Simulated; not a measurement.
# triplet NH3: levels of theory compared

We compute a comparison of 6 runs (UB2PLYP/3-21G, UCAM-B3LYP/6-31G, UHSE06/3-21G, UPBE/3-21G, UCCSDT(Q)/3-21G, UCCSD/3-21G) of triplet NH3. 

The calculation is run with an electronic-structure code.

68 further runs of the same task are left out: 68 set aside as unsound or not needed.

## Step 1: The structure to begin with

NH3 has 4 atoms, charge 0, and is taken as a triplet. SMILES of the parent species: `N`. The shape is that of a GFN2-xTB optimisation. That shape belongs to the parent species and isn't relaxed for this state.

Bond lengths: N1–H2 1.013 Å, N1–H3 1.013 Å, N1–H4 1.013 Å. Angles: H2–N1–H3 107.7°, H2–N1–H4 107.7°, H3–N1–H4 107.7°.

## Step 2: The energy at UB2PLYP/3-21G (run 1)

run.yaml reads:

```yaml
crystal:
  periodic: [false, false, false]
  atoms:
    - {symbol: N, position_ang: [-0.068160, 0.242830, 0.108060]}
    - {symbol: H, position_ang: [0.491930, -0.300470, 0.753380]}
    - {symbol: H, position_ang: [-0.891960, -0.300620, -0.118350]}
    - {symbol: H, position_ang: [0.468190, 0.358250, -0.743090]}
basis:
  gaussian:
    orbitals: 3-21G.json
hamiltonian:
  xc: {name: B2PLYP}
magnetization:
  spin_polarized: true
  initial_magnetization: 2
correlation:
  frozen_orbitals: {H: 0, "N": 1}
accuracy: high
```

The basis set 3-21G is read from a file made from the Basis Set Exchange's data (not shown).

Started as:

```
dft run run.yaml --threads 1 --pin off --max-ram 2610MiB --events-out events.jsonl --progress --plain --runs-dir runs
```

The program printed:

```text
Warning: RAYON_NUM_THREADS=1 ignored (pool sized by the plan → 1); use --threads N
Functional definition: B2PLYP
  name "B2PLYP"
  parameter a = 0.53
  parameter c = 0.27
  exchange = (1 - a)*b88_x + a*exact_x
  correlation = (1 - c)*lyp_c + c*(mp2_os + mp2_ss)
291 factors; integrals over basis functions are off by at most 4.3e-9 eV
mean field evaluation 1: about -1519.0608 eV, gradient 8.0e0 eV
mean field evaluation 2: about -1519.0550 eV, gradient 8.0e0 eV
mean field evaluation 4: about -1519.3101 eV, gradient 5.9e-1 eV
mean field evaluation 8: about -1519.3117 eV, gradient 4.2e-3 eV
mean field evaluation 16: about -1519.3117 eV, gradient 4.7e-7 eV
mean field -1519.31169949 eV, -55.8336751296 hartree, gradient 4.2e-8 eV, S^2 2.000867; 0 other end points of the search recorded, 0 dependent functions left out
1 core orbitals not correlated: weight in the atoms' cores, before any rotation towards them, 1.000 or more for the frozen orbitals, at most 0.000 for the correlated occupied ones
reference -1519.31171306 eV, -55.8336756284 hartree; 5, 3 occupied and 9, 11 virtual orbitals, 291 factors
second order -3.19457553 eV of doubles, -0.00000000 eV of singles
Total energy: -1520.17424845 eV, -55.8653732195 hartree
```

Run time: 0.34 s. Hardware: 1 thread of AMD EPYC 9R45 (Zen 5), shared host.

## Step 3: A single-point energy at UCAM-B3LYP/6-31G (run 2)

run.yaml reads:

```yaml
crystal:
  periodic: [false, false, false]
  atoms:
    - symbol: "N"
      position_ang: [-0.068160, 0.242830, 0.108060]
    - symbol: H
      position_ang: [0.491930, -0.300470, 0.753380]
    - symbol: H
      position_ang: [-0.891960, -0.300620, -0.118350]
    - symbol: H
      position_ang: [0.468190, 0.358250, -0.743090]
basis:
  gaussian:
    orbitals: 6-31G
magnetization:
  spin_polarized: true
  initial_magnetization: 2
hamiltonian:
  xc: {name: CAM-B3LYP}
accuracy: high
```

Started as:

```
dft run run.yaml --threads 1 --pin off --max-ram 2610MiB --events-out events.jsonl --progress --plain --runs-dir runs
```

The program printed:

```text
Warning: RAYON_NUM_THREADS=1 ignored (pool sized by the plan → 1); use --threads N
Functional definition: CAM-B3LYP
  name "CAM-B3LYP"
  parameter alpha = 0.19
  parameter beta = 0.46
  parameter omega = 0.33/bohr
  parameter ac = 0.81
  exchange = (1 - alpha - beta)*b88_x + beta*b88_x_sr(omega) + alpha*exact_x + beta*exact_x_lr(omega)
  correlation = (1 - ac)*vwn5_c + ac*lyp_c
350 factors; integrals over basis functions are off by at most 3.7e-9 eV
144 factors; integrals over basis functions are off by at most 1.8e-9 eV
mean field evaluation 1: about -1529.5658 eV, gradient 1.3e1 eV
mean field evaluation 2: about -1529.7929 eV, gradient 1.0e1 eV
mean field evaluation 4: about -1530.2375 eV, gradient 3.2e-2 eV
mean field evaluation 8: about -1530.2337 eV, gradient 2.1e-4 eV
mean field evaluation 16: about -1530.2337 eV, gradient 1.2e-7 eV
mean field -1530.23372678 eV, -56.2350522295 hartree, gradient 4.3e-8 eV, S^2 2.000589; 0 other end points of the search recorded, 0 dependent functions left out
reference -1530.23373759 eV, -56.2350526266 hartree; 6, 4 occupied and 9, 11 virtual orbitals, 350 factors
Total energy: -1530.23373759 eV, -56.2350526266 hartree
```

Run time: 0.38 s. Hardware: 1 thread of AMD EPYC 9R45 (Zen 5), shared host.

Runs 3 to 5 aren't shown in full; the table further down has their settings and results.

## Step 4: A single-point energy at UCCSD/3-21G (run 6)

input.yaml reads:

```yaml
crystal:
  periodic: [false, false, false]
  atoms:
    - {symbol: N, position_ang: [-0.068160, 0.242830, 0.108060]}
    - {symbol: H, position_ang: [0.491930, -0.300470, 0.753380]}
    - {symbol: H, position_ang: [-0.891960, -0.300620, -0.118350]}
    - {symbol: H, position_ang: [0.468190, 0.358250, -0.743090]}
basis:
  gaussian: {orbitals: 3-21G.json}
correlation: {method: ccsd, frozen_orbitals: {H: 0, "N": 1}}
accuracy: high
scf: {omitted_lower_state_checks: [cluster_reference, increment]}
magnetization: {spin_polarized: true, initial_magnetization: 2}
```

The basis set 3-21G is read from a file made from the Basis Set Exchange's data (not shown).

Started as:

```
dft run input.yaml --threads 1 --pin off --max-ram 2610MiB --events-out events.jsonl --progress --plain --runs-dir runs
```

The program printed:

```text
Warning: RAYON_NUM_THREADS=1 ignored (pool sized by the plan → 1); use --threads N
[... 12 lines left out ...]
1 core orbitals not correlated: weight in the atoms' cores, before any rotation towards them, 1.000 or more for the frozen orbitals, at most 0.000 for the correlated occupied ones
[... 25 lines left out ...]
Total energy: -1516.09376535 eV, -55.7154182313 hartree
Checks for a lower state left out: cluster_reference, increment
```

Wall time 0.08 s (1 thread of AMD EPYC 9R45 (Zen 5), shared host).

## Step 5: Overview of the runs

```csv
run,level,frozen core orbitals,energy (Eh),⟨S²⟩,wall time
1,UB2PLYP/3-21G,1,-55.865373,2.001,0.34 s
2,UCAM-B3LYP/6-31G,–,-56.235053,2.001,0.38 s
3,UHSE06/3-21G,–,-55.882337,2.001,0.4 s
4,UPBE/3-21G,–,-55.881152,2.000,0.3 s
5,UCCSDT(Q)/3-21G,1,-55.717516,2.002,0.34 s
6,UCCSD/3-21G,1,-55.715418,2.002,0.08 s
```

## Step 6: Outcome

```
                                         quantity         value
                              run 6: total energy  -55.71542 Eh
run 6: correlation energy (1 core orbital frozen)    -112.6 mEh
         run 6: ⟨S²⟩ of the reference determinant         2.002
                             run 6: T1 diagnostic         0.006
```

In words: Totals of different functionals can't be ranked against each other. All runs together took 1.8 s, the longest 0.4 s.
